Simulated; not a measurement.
Job for the program: R-CAM-B3LYP/def2-TZVPPD on CH4S (SMILES CS) with ghost functions. Files ending in .json are basis or fitting sets from the Basis Set Exchange.

Input:
```yaml
crystal:
  periodic: [false, false, false]
  atoms:
    - {symbol: C, position_ang: [-0.29542186, 0.84054032, 4.20207999]}
    - {symbol: S, position_ang: [-0.13579779, -0.76544912, 3.35361443]}
    - {symbol: H, position_ang: [-1.20275611, 1.35780412, 3.89694770]}
    - {symbol: H, position_ang: [-0.35417361, 0.62542928, 5.26768413]}
    - {symbol: H, position_ang: [0.57243080, 1.47041200, 4.01759533]}
    - {symbol: H, position_ang: [-0.08294498, -0.27840426, 2.09942329]}
basis:
  gaussian:
    orbitals: def2-TZVPPD.json
    ghost_atoms:
      - {symbol: O, position_ang: [-0.03098846, 0.48258715, 0.03750103]}
      - {symbol: H, position_ang: [-0.75444394, 0.09814165, -0.46915380]}
      - {symbol: H, position_ang: [0.77515782, 0.20624057, -0.41157500]}
hamiltonian:
  xc: {name: CAM-B3LYP}
scf: {lower_state_search: off}
```

The head of its log:

```
WARN dft: RAYON_NUM_THREADS=1 ignored (pool sized by the plan → 1); use --threads N
Functional definition: CAM-B3LYP
these checks for a lower state are left out or cut short: stability, starts, cluster_reference, orbital_swaps, neighbouring_geometries, increment
integrals: 0.16 GiB planned
1040 factors; their error is unknown
integrals: 0.19 GiB planned
338 factors; integrals over basis functions are off by at most 3.7e-5 eV
mean field: 1.26 GiB planned
mean field evaluation 1: about -11935.5853 eV, gradient 3.3e1 eV
mean field evaluation 2: about -11935.8674 eV, gradient 3.0e1 eV
```

### Question
Predict the final total energy.

### Answer
-438.7148 hartree.
